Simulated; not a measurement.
# Relaxing RbBa3

Computed with an electronic-structure code, DFT PBE, scalar-relativistic, plane waves, PAW. Cutoff 420 eV, Γ-centred k mesh, Gaussian smearing, no spin polarisation in the final step.

The start puts RbBa3 on the Cu3Au (L1_2) structure type (Pm-3m, No. 221), with Rb in place of Au, Ba in place of Cu, at a guessed volume.

```
Rb Ba
1.0
     6.24352    0.00000    0.00000
     0.00000    6.24352    0.00000
     0.00000    0.00000    6.24352
Rb Ba
1 3
Direct
  0.00000 0.00000 0.00000
  0.00000 0.50000 0.50000
  0.50000 0.00000 0.50000
  0.50000 0.50000 0.00000
```

Cell and atoms relax at zero pressure; the relaxation can't lower the symmetry of the start.

Formation energies are uncorrected and refer to the elements' standard structures at the same level.

What does it relax into?

It keeps Pm-3m (No. 221). The result has the Cu3Au (L1_2) structure. Conventional cell: a = 6.521 Å. Rb has 12 Ba at 4.61 Å; Ba has 4 Rb at 4.61 Å and 8 Ba at 4.61 Å.

```
Rb Ba
1.0
     6.52110    0.00000    0.00000
     0.00000    6.52110    0.00000
     0.00000    0.00000    6.52110
Rb Ba
1 3
Direct
  0.00000 0.00000 0.00000
  0.00000 0.50000 0.50000
  0.50000 0.00000 0.50000
  0.50000 0.50000 0.00000
```

What are its volume, energy, density and gap?

The volume per atom is 69.33 Å³, the density is 2.98 g/cm³ and the energy over the elements is 0.12 eV/atom. The gap on the 8×8×8 mesh is 0 eV (a metal).

The final run used a 8×8×8 mesh on its 4-atom cell and 0.10 eV smearing. For metals, differences of a few meV/atom aren't resolved. Symmetry constrained the relaxation, so the result can be a saddle point.

Cost: 3 runs of about 2.1 core-minutes in all, on Arm Neoverse V1 (shared hosts).